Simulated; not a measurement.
Reaction: H3BO3 (SMILES OB(O)O) → HO (SMILES [OH], doublet) + H2BO2 (SMILES O[B]O, doublet) (the B-O bond breaks)
Each species at its own B3LYP-D3(BJ)/def2-TZVP minimum, one conformer.

Total energies in hartree. Radicals and triplets start from unrestricted determinants; spin-orbit coupling is neglected. Cores are frozen in correlated methods. No relativity.

```csv
species,HF/cc-pVTZ,CCSD(T)/cc-pVTZ,HF/cc-pVQZ,CCSD(T)/cc-pVQZ,CCSD(T)/cc-pVDZ,CCSDT(Q)/cc-pVDZ
"1: H3BO3 (boric acid, SMILES OB(O)O)",-251.29344,-252.14966,-251.31385,-252.23139,-251.87753,-251.87977
"2: HO (SMILES [OH], doublet)",-75.41896,-75.63769,-75.42557,-75.66159,-75.55935,-75.55979
"3: H2BO2 (SMILES O[B]O, doublet)",-175.68559,-176.27020,-175.69995,-176.32621,-176.08418,-176.08598
```

Work out the bond dissociation energy (enthalpy at 298 K, B3LYP-D3(BJ) rigid-rotor harmonic-oscillator terms) in kJ/mol: take Hartree-Fock from cc-pVQZ, extrapolate the CCSD(T) correlation energy as X^-3 (X = 3, 4), and add CCSDT(Q) - CCSD(T) in cc-pVDZ. The further terms named in the bracket sum to -0.00742 hartree. 1 hartree = 2625.5 kJ/mol.


Species 1: correlation (64·(-0.91754) - 27·(-0.85622))/37 = -0.96229; step -0.00224; E1 = -251.31385 + (-0.96229) + (-0.00224) = -252.27838
Species 2: correlation (64·(-0.23602) - 27·(-0.21873))/37 = -0.24864; step -0.00044; E2 = -75.42557 + (-0.24864) + (-0.00044) = -75.67465
Species 3: correlation (64·(-0.62626) - 27·(-0.58461))/37 = -0.65665; step -0.00180; E3 = -175.69995 + (-0.65665) + (-0.00180) = -176.35840
-1·E1 +1·E2 +1·E3 -0.00742 = 0.23791 hartree = 624.6 kJ/mol.
